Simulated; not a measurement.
We consider rock-salt BaSe, described by PBE (plane waves, PAW).

A relaxed, unreconstructed slab of the (110) face has 16 atoms, two equal faces of 31.342 Å² each and an energy of -91379.9666 eV. A bulk cell of 4 atoms with the same orientation and in-plane k mesh has -22845.5713 eV. Energies are extrapolated to zero smearing.

Numerical settings: plane-wave cutoff 500 eV, 4×6×1 k mesh (along the axes of the cell as run), gaussian smearing 0.02 eV, scalar-relativistic PAW data made under PBE.

Worked out: γ = (E_slab − N E_bulk per atom)/2A = [-91379.9666 − 16 × (-22845.5713/4)]/(2 × 31.342) = 0.0370 eV/Å². With 16.022 J/m² per eV/Å² this is 0.59 J/m², or 1.16 eV per surface cell and face.

The program is a code for electronic structure.
